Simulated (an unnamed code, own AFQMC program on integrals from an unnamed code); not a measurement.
Where AFQMC and coupled cluster stand for MoCNH$_{5}$O, singlet

```xyz
9

C    -1.6085    0.4637    0.2752
Mo    0.1546   -0.3519   -0.3171
N     1.2191    0.9354   -0.6082
O     0.2899   -1.9049   -1.3139
H    -1.8596    1.5250    0.1701
H    -1.1853    0.3042    1.3276
H    -2.4995   -0.1761    0.1789
H     1.8960    1.5947   -0.9869
H     0.3535   -2.2693   -2.2006
```

Basis def2-SVP with its core potentials. Noble-gas cores (and the filled d shells of Ga–Kr and In–Xe) are frozen. The unnamed code and our own AFQMC program on the same integrals; the CISD trial comes from CCSD amplitudes, and released means the phaseless constraint is let go. Error bars are statistical, one sigma. No spin–orbit coupling. The metal's outer-core s and p shells are frozen, which shifts wave-function levels against functionals.

Determinant: RHF, the one that the program's search chose, which needn't be the lowest solution. The geometry is a PBE0/def2-SVP stationary point of this or a neighbouring charge and spin state.

No full CI on the walks' own integrals is used here. The released AFQMC energy serves as the reference, which it does only where one determinant dominates, the energy is flat over the last release times and near the phaseless one (40 meV or 2 meV an electron, half that with transition metals). On small molecules, where full CI could be run and the noise was under 10 meV, such values lay within 10 meV of it in 19 cases of 20, a flattering rate, since the rule was set on those same cases; what remains of the bias isn't in the error bar.

Cautions: no spin-orbit coupling; outer-core shells of the metal frozen; higher spins were not checked; restricted determinant unstable towards unrestricted (UHF 193 meV lower, ⟨S²⟩ 0.71); the released value is read at 0.90 1/Eh with a noise of 24 meV, more than in the cases checked (meV from the phaseless value at times in 1/Eh: -18 ± 19 at 0.21, -3 ± 23 at 0.42, -5 ± 25 at 0.63, -7 ± 24 at 0.90); released reference can be 30 meV off for metals.

The T1 diagnostic is 0.0338 and the weight of the determinant in the CISD state is 0.736. The size of the correlated space is 26 electrons in 91 orbitals.

Reference: AFQMC with the constraint released, correlation energy -20.901 ± 0.024 eV.

| level | E − E(reference) (kJ/mol) | share of correlation (%) |
| --- | --- | --- |
| HF | 2016.6 ± 2.3 | 0.00 |
| MP2 | 119.2 ± 2.3 | 94.09 |
| CCSD | 103.0 ± 2.3 | 94.89 |
| CCSD(T) | 9.4 ± 2.3 | 99.53 |
| ph-AFQMC/CISD | 0.6 ± 2.7 | 99.97 |

Released energies are given only where the last usable release times agree within the noise; a slower fall can still hide under it.

Wall time with 9 atoms in the input: CCSD(T)/def2-SVP in the unnamed code, 17 s on one NVIDIA H100 GPU, with one thread of AMD EPYC 7R13 (Zen 3). The hosts and some GPUs were shared with other jobs. The unnamed code was a development build.
